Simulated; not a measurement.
Born–Oppenheimer molecular dynamics of AlH₄PSi (7 atoms, charge 0, multiplicity 1). It starts at the highest image of a converged band. Of that band: Beside the main top the profile has a ripple of under 15 meV (maxima at images 2, 4), which may be a very shallow well or noise. A vibrational analysis at the climbing image gives one clearly imaginary mode, 735i cm⁻¹: a first-order saddle point.

Method: UKS B3LYP-D4/def2-SVP.

- ensemble: NVE (velocity Verlet)
- time step: 0.5 fs
- steps asked: 200
- starting velocities drawn for: 300 K
- seed: 4248

First frame:

```xyz
7
Properties=species:S:1:pos:R:3
Al -1.102 -0.448 -0.523
Si 0.170 1.536 -0.015
P 0.817 -1.163 0.539
H -2.435 -1.079 -1.068
H 1.462 0.678 0.328
H -0.350 1.654 1.413
H 1.500 -1.246 -0.721
```

Q: How far do the bonds stretch over the last three quarters of this one trajectory? (Pairs bonded in most of those frames.)

A: 
```
   bond  mean (Å)  spread (Å)  shortest  longest
Al1–Si2     2.319       0.046      2.25     2.40
 Al1–P3     2.526       0.043      2.40     2.56
 Al1–H4     1.591       0.030      1.54     1.64
 Si2–H6     1.627       0.050      1.56     1.73
  P3–H5     1.456       0.080      1.32     1.60
  P3–H7     1.428       0.006      1.41     1.44
```

Mean temperature of the second half: 440 K. The conserved energy stayed within 0.16 meV per atom of its start (net change 0.0059 meV per atom), so the integration is sound. The kinetic energy rose, since the run started high on the potential surface and went downhill. A run of 0.1 ps of so small a system gives no equilibrium averages. The orbitals were unrestricted but ended closed-shell.

The run took 5.1 min on 2 threads of Intel(R) Xeon(R) Platinum 8488C (Sapphire Rapids), with other jobs on the host, peak memory 0.22 GiB.
